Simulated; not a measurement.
CH7NSi, SMILES `C[SiH2]N`. Total charge 0; spin multiplicity 1.

```
atom   x (Å)   y (Å)   z (Å)
  C1   0.012  -1.366   0.300
 Si2   0.067   0.249  -0.642
  N3  -0.094   1.685   0.293
  H4   0.123  -2.213  -0.384
  H5  -0.937  -1.483   0.829
  H6   0.818  -1.421   1.037
  H7  -1.042   0.252  -1.635
  H8   1.375   0.337  -1.348
  H9  -0.985   1.950   0.678
 H10   0.663   2.010   0.871
```

What are the harmonic wavenumbers in cm⁻¹ at PBE0-D4/def2-TZVP (finite differences of forces, unscaled)? (Best estimate.)

The program gave: 145, 174, 235, 330, 471, 660, 669, 749, 852, 894, 909, 933, 941, 1272, 1447, 1448, 1583, 2207, 2209, 3042, 3125, 3130, 3610, 3704.

Is this a minimum?

Yes, all 24 modes are real.

Give the ideal-gas thermochemistry at 298.15 K and 1 bar (rigid rotor, harmonic oscillator; point group Cs, symmetry number 1).

Zero-point energy 207.8 kJ/mol; H(298) − E = 225.7 kJ/mol; entropy 304.4 J/(mol·K), of which translation 160.2, rotation 99.6, vibration 44.7; G(298) − E = 134.9 kJ/mol.

And at 400, 500, 600, 800 and 1000 K?


```tsv
T (K)	H − E (kJ/mol)	S (J/mol/K)	G − E (kJ/mol)
400	236.0	334.0	102.4
500	247.8	360.4	67.7
600	261.1	384.5	30.4
800	290.8	427.1	-50.9
1000	324.0	464.0	-140.1
```

Wall times of runs on this molecule (10 atoms): PBE0-D4/def2-TZVP relaxation, 20 s; PBE0-D4/def2-TZVP vibrational analysis, 96 s. They ran on 2 threads (processor not recorded). The program was a development build.
